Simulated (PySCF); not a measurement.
Species: nitrosyl chloride, ClNO.
SMILES with atom numbers: `[O:1]=[N:2][Cl:3]`

Method: PBE0-D3(BJ)/def2-SVP geometry optimisation, gas phase in PySCF; density fitting, grid level 1; the optimiser is geomeTRIC in internal coordinates, started from a GFN2-xTB structure with every atom displaced at random (about 0.01 Å).

The end geometry, which sets the zero of energy:
```
atom  x, y, z in Å
O1     -1.1402   -0.3141   -0.0031
N2     -0.3434    0.4874   -0.0145
Cl3     1.4896   -0.2082   -0.0016
```

Problem. These geometries come from the run, each turned onto the end geometry. Order them by energy, lowest first.
A.
```
atom  x, y, z in Å
O1     -1.1024   -0.3265   -0.0029
N2     -0.2699    0.4794   -0.0143
Cl3     1.3783   -0.1878   -0.0020
```
B.
```
atom  x, y, z in Å
O1     -1.1287   -0.3176   -0.0030
N2     -0.2915    0.4733   -0.0143
Cl3     1.4262   -0.1907   -0.0019
```
C.
```
atom  x, y, z in Å
O1     -1.1282   -0.3180   -0.0030
N2     -0.3390    0.4919   -0.0146
Cl3     1.4733   -0.2089   -0.0016
```

Solution. C (0.003 eV), B (0.067 eV), A (0.156 eV).

In the order of the answer:

```csv
step,E above end (eV),largest force (eV/Å),rms force component (eV/Å),rms distance from end (Å),rms bond change (Å),bond most changed (Å)
2,0.003,0.21,0.093,0.012,0.012,N2–Cl3 -0.017
1,0.067,1.73,0.749,0.050,0.085,N2–Cl3 -0.119
0,0.156,2.15,0.964,0.081,0.131,N2–Cl3 -0.182
```

What follows is the cost of the whole optimisation. The run took 3.1 s wall on an Arm Neoverse V1 with one thread (shared host), and the process peaked at 0.26 GiB of memory.
